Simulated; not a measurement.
Atomisation energy: 6 cases among radicals of fluorocarbons and fluorinated organics, in kcal/mol, species as SMILES. Conventions: atomisation electronic, to ground-state atoms; non-relativistic; no spin-orbit coupling; LANL2DZ all-electron up to Ne; UHF or UKS for open shells; frozen cores in correlated levels; 6-31G* and kin with 6d, 5d where marked; dispersion terms only where a functional's name holds one. CBS(X,Y): correlation extrapolated as X^-3; Hartree-Fock from the larger set (for Q and 5 zeta extrapolated as (X+1)exp(-9√X)). The bracket is a focal-point correction in the basis named. Ab initio and DFT rows: single points at B3LYP-D3(BJ) geometries.

Coupled cluster is a level with limits of its own, used here on species with T1 under 0.025 (0.045 for open shells) and stable references: (a) RI-MP2/CBS(aug-cc-pVTZ,aug-cc-pVQZ)+[CCSD(T)-MP2]/aug-cc-pVTZ; (b) RI-MP2/CBS(cc-pVTZ,cc-pVQZ)+[CCSD(T)-MP2]/cc-pVTZ; (c) CCSD(T)/CBS(cc-pVTZ,cc-pVQZ); (d) CCSD(T)/CBS(cc-pVQZ,cc-pV5Z).

| species | atoms | coupled cluster | difference of B3LYP/6-31G* | difference of PBE/3-21G | difference of B3LYP/LANL2DZ | difference of MP2/3-21G | difference of MP2/LANL2DZ | difference of PBE/def2-TZVPD | difference of wB97M-V/def2-TZVPD |
|---|---|---|---|---|---|---|---|---|---|
| F[CH]F | 4 | 328.6 (a) | 2.6 | 10.8 | -38.8 | -54.8 | -75.2 | 19.1 | 0.8 |
| F[C](F)F | 4 | 345.3 (a) | 4.9 | 18.1 | -62.8 | -56.4 | -96.7 | 26.1 | 0.9 |
| [CH2]F (CH2F) | 4 | 313.1 (c) | 1.8 | 6.0 | -17.6 | -48.9 | -56.8 | 11.7 | 1.1 |
| [CH2]C(F)F | 7 | 624.9 (d) | 2.0 | 13.9 | -41.2 | -90.6 | -111.1 | 22.2 | 2.2 |
| C[C](F)F | 7 | 629.6 (d) | 4.6 | 20.9 | -42.2 | -87.7 | -114.1 | 25.0 | 2.7 |
| [CH2]CCF | 10 | 905.2 (b) | -0.6 | 14.7 | -31.5 | -121.5 | -137.1 | 18.6 | 1.2 |

| level | cases | mean signed difference | mean absolute difference | median absolute difference | largest absolute difference |
|---|---|---|---|---|---|
| B3LYP/6-31G* | 6 | 2.55 | 2.75 | 2.30 | 4.9 |
| PBE/3-21G | 6 | 14.07 | 14.07 | 14.30 | 20.9 |
| B3LYP/LANL2DZ | 6 | -39.02 | 39.02 | 40.00 | 62.8 |
| MP2/3-21G | 6 | -76.65 | 76.65 | 72.05 | 121.5 |
| MP2/LANL2DZ | 6 | -98.50 | 98.50 | 103.90 | 137.1 |
| PBE/def2-TZVPD | 6 | 20.45 | 20.45 | 20.65 | 26.1 |
| wB97M-V/def2-TZVPD | 6 | 1.48 | 1.48 | 1.15 | 2.7 |

B3LYP/6-31G* lies above in 5 of 6 cases and within 2 kcal/mol in 3; mean signed difference 2.55 kcal/mol, mean absolute 2.75 kcal/mol (3.10 over the 3 cases of up to 4 atoms, 2.40 over the larger). These figures hold for the species listed.

How the rows were picked: cases drawn at random among the computed members of the class with clean coupled-cluster diagnostics. The batch they came from held 14 cases of this property in the class: 0 with a tabulated value, 6 with clean coupled cluster alone, 8 with neither, which enter no statistics. The levels are drawn from those run on every case listed, the commonest habits more often. No case is left out for the size of its miss. Left out are saddle points of the reference geometry, anions that the best level run finds unbound, excited spin states, species near biochemistry, 298 K rows of species without real B3LYP wavenumbers, cases with under five habitual levels, runs that failed or that the program found above a lower state of the same kind, table entries that another table contradicts, and a share of species set aside by lot.
